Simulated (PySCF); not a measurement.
**triplet CH3NO at 5 levels**

Aim: a comparison of 5 runs (UHF/STO-3G, UHF/3-21G, UB3LYP/6-31G*, UB2PLYP/def2-TZVP, USCS-MP2/def2-TZVP) of triplet CH3NO. The job is set up through a Python script.

The results are computed with PySCF 2.14.0.

2 further runs of the same task are left out: 2 set aside as unsound or not needed.

## 1. The molecule

The species is CH3NO (6 atoms), meant as a triplet with charge 0. SMILES of the parent species: `C=NO`. Geometry: relaxed at PBE0-D4/def2-TZVP. That shape belongs to the parent species and isn't relaxed for this state.

Bond lengths: C1–N2 1.263 Å, N2–O3 1.378 Å, C1–H4 1.083 Å, C1–H5 1.089 Å, O3–H6 0.961 Å. Angles: C1–N2–O3 112.0°, N2–C1–H4 116.5°, N2–C1–H5 122.7°, N2–O3–H6 103.2°, H4–C1–H5 120.7°.

## 2. The energy at UHF/STO-3G (run 1)

input.py reads:

```python
from pyscf import gto

mol = gto.M(
    atom='''
C     -1.212184     0.519788    -1.000610
N     -0.114083    -1.111915     0.351413
O      2.063751    -0.177880     1.432129
H     -2.943834    -0.069391    -1.918809
H     -0.484998     2.428695    -1.252813
H      2.691329    -1.589316     2.388671
''',
    verbose=4,
    spin=2,
    unit='bohr',
    max_memory=1860,
    basis='sto-3g',
)

myscf = mol.UHF()
myscf.conv_tol = 1e-10
myscf.kernel()
if not myscf.converged:
    myscf = myscf.newton().run(myscf.mo_coeff, myscf.mo_occ)

e_tot = myscf.e_tot
print(f'total energy: {e_tot:.8f} hartree')
```

Launch:

```console
$ OMP_NUM_THREADS=1 python input.py
```

The log of the run:

```text
PySCF version 2.14.0

[... 41 lines left out ...]
WARN: HOMO 0.148189015702624 >= LUMO -0.23102937484479
[... 54 lines left out ...]
converged SCF energy = -166.515820463742  <S^2> = 2.0160333  2S+1 = 3.0106699
total energy: -166.51582046 hartree
```

It took 0.82 s on 1 thread of Arm Neoverse V1, shared host; peak memory 0.12 GiB.

## 3. The energy at UHF/3-21G (run 2)

run.py reads:

```python
from pyscf import gto, scf

molecule = gto.Mole()
molecule.atom = '''
C     -1.212184     0.519788    -1.000610
N     -0.114083    -1.111915     0.351413
O      2.063751    -0.177880     1.432129
H     -2.943834    -0.069391    -1.918809
H     -0.484998     2.428695    -1.252813
H      2.691329    -1.589316     2.388671
'''
molecule.max_memory = 1860
molecule.verbose = 4
molecule.spin = 2
molecule.basis = '3-21g'
molecule.unit = 'bohr'
molecule.build()

mf = scf.UHF(molecule)
mf.conv_tol = 1e-10
mf.kernel()
if not mf.converged:
    mf = mf.newton().run(mf.mo_coeff, mf.mo_occ)

e_final = mf.e_tot
print('E = %.10f Eh' % e_final)
```

Launch:

```console
$ OMP_NUM_THREADS=1 python run.py
```

The log of the run:

```text
PySCF version 2.14.0

[... 41 lines left out ...]
WARN: HOMO 0.0612156556473007 >= LUMO -0.278586595883584
[... 62 lines left out ...]
converged SCF energy = -167.766744640194  <S^2> = 2.0184843  2S+1 = 3.0122977
E = -167.7667446402 Eh
```

Wall time 0.7 s (1 thread of Arm Neoverse V1, shared host); peak memory 0.1 GiB.

Runs 3 to 4 aren't shown in full; the table further down has their settings and results.

## 4. A single-point energy at USCS-MP2/def2-TZVP (run 5)

run.py reads:

```python
from pyscf import gto, mp

molecule = gto.Mole()
molecule.atom = '''
C       -0.641460       0.275060      -0.529500
N       -0.060370      -0.588400       0.185960
O        1.092090      -0.094130       0.757850
H       -1.557810      -0.036720      -1.015390
H       -0.256650       1.285210      -0.662960
H        1.424190      -0.841030       1.264030
'''
molecule.basis = 'def2-tzvp'
molecule.max_memory = 1860
molecule.verbose = 4
molecule.spin = 2
molecule.build()

calc0 = molecule.UHF()
calc0.conv_tol = 1e-10
calc0.kernel()
if not calc0.converged:
    calc0 = calc0.newton().run(calc0.mo_coeff, calc0.mo_occ)

pt = mp.MP2(calc0, frozen=3).run()
e_final = calc0.e_tot + 1.2 * pt.e_corr_os + pt.e_corr_ss / 3
print(f'total energy: {e_final:.8f} hartree')
```

Launch:

```console
$ OMP_NUM_THREADS=1 python run.py
```

The log of the run:

```text
PySCF version 2.14.0

[... 41 lines left out ...]
WARN: HOMO 0.0384366864722594 >= LUMO -0.287973486603347
[... 70 lines left out ...]
converged SCF energy = -168.794132327903  <S^2> = 2.0251406  2S+1 = 3.0167139
[... 1 line left out ...]
******** <class 'pyscf.mp.ump2.UMP2'> ********
nocc = (np.int64(10), np.int64(8)), nmo = (108, 108)
frozen orbitals 3
E(UMP2) = -169.338224453253  E_corr = -0.544092125349662
E(SCS-UMP2) = -169.328832213998  E_corr = -0.534699886094528
E_corr(same-spin) = -0.136396920375077
E_corr(oppo-spin) = -0.407695204974585
total energy: -169.32883221 hartree
```

Run time: 7.2 s. Hardware: 1 thread of Arm Neoverse V1, shared host; peak memory 0.32 GiB.

## 5. The series

| run | level | integration grid | frozen core orbitals | energy (Eh) | dipole moment (D) of the reference | HOMO energy (eV) | LUMO energy (eV) | wall time |
| --- | --- | --- | --- | --- | --- | --- | --- | --- |
| 1 | UHF/STO-3G | – | – | -166.515820 | 0.37 | -6.07 | 4.27 | 0.82 s |
| 2 | UHF/3-21G | – | – | -167.766745 | 0.32 | -7.76 | 1.15 | 0.7 s |
| 3 | UB3LYP/6-31G* (spherical functions) | 5 | – | -169.642452 | 1.11 | -2.95 | – | 12 s |
| 4 | UB2PLYP/def2-TZVP | 5 | 3 | -169.593661 | 0.87 | -5.24 | -2.64 | 41 s |
| 5 | USCS-MP2/def2-TZVP | – | 3 | -169.328832 | 0.52 | -7.88 | 0.75 | 7.2 s |

## 6. Summary of results

| quantity | value |
| --- | --- |
| run 5: total energy | -169.32883 Eh |
| run 5: dipole moment (Hartree–Fock density) | 0.52 D |
| run 5: HOMO energy (Hartree–Fock orbitals) (highest over α and β) | -7.88 eV |
| run 5: LUMO energy (Hartree–Fock orbitals) (lowest over α and β) | 0.75 eV |
| run 5: correlation energy (3 core orbitals frozen) | -534.7 mEh |
| run 5: ⟨S²⟩ of the reference determinant | 2.025 |

**Reading.** Over runs 1, 2, 3, 4 the dipole moment (its size) runs from 0.32 D (UHF/3-21G) to 1.11 D (UB3LYP/6-31G*). The two ends differ in method and basis. Totals of different functionals can't be ranked against each other. In run 1 the basis is minimal, so the values are rough. All runs together took 62 s, the longest 41 s.
